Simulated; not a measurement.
# What it costs to change the join: hcp Ti (0 0 1) on Si0.75Ge0.25, ordered (1 1 1)

Periodic stacks without vacuum, hcp Ti (0 0 1) on Si0.75Ge0.25, ordered (1 1 1); both interfaces of a cell carry the change. As cut, the substrate ends in Si and GeSi planes and the film in Ti and Ti planes, so the two interfaces differ and each value is their mean. All cells share the in-plane lattice within 0.1 %; atoms, period and the film's lateral shift were relaxed first with the CHGNet potential, then at PBE, once from one start each, so registries can end apart. The unchanged cell is such a single relaxation too: if a lower arrangement of it exists, the changes cost more than shown. Left out: 2 cells whose period moved by more than 2.5 % (with added atoms, fell by over 1 % or rose by over 10 %) or whose in-plane lattice differs.

Plane-wave PAW runs of the program, PBE at 420 eV, without spin–orbit coupling or a Hubbard term. The stacks are run without spin polarisation. The cells are models built for this series, cut from the relaxed bulk crystals, not measured interface structures.

```tsv
cell	atoms gained or lost	period at the end (Å)	total energy (eV)	energy per atom added, swapped in or removed (eV)
unchanged	–	23.87	-132011.986	–
2 Ga on substrate sites at each interface	+4 Ga, −2 Ge, −2 Si	23.63	-137283.715	-0.31
2 P on substrate sites at each interface	−2 Ge, +4 P, −2 Si	23.30	-125176.729	-0.91
4 P on substrate sites at each interface	−2 Ge, +8 P, −6 Si	23.80	-125662.035	?
```

References, each relaxed at the same level, per atom: Ga from alpha gallium, -3783.021 eV; Ge from germanium, -4294.981 eV; P from black phosphorus, -755.674 eV; Si from silicon, -635.810 eV.

Work out the missing value, for «4 P on substrate sites at each interface», and say where it stands among the rows.

[-125662.035 − (-132011.986) + 2 × (-4294.981) − 8 × (-755.674) + 6 × (-635.810)] / 8 = -1.18 eV, number 1 of 3 from the lowest. A positive value means that the change costs energy against the references at 0 K, at PBE.
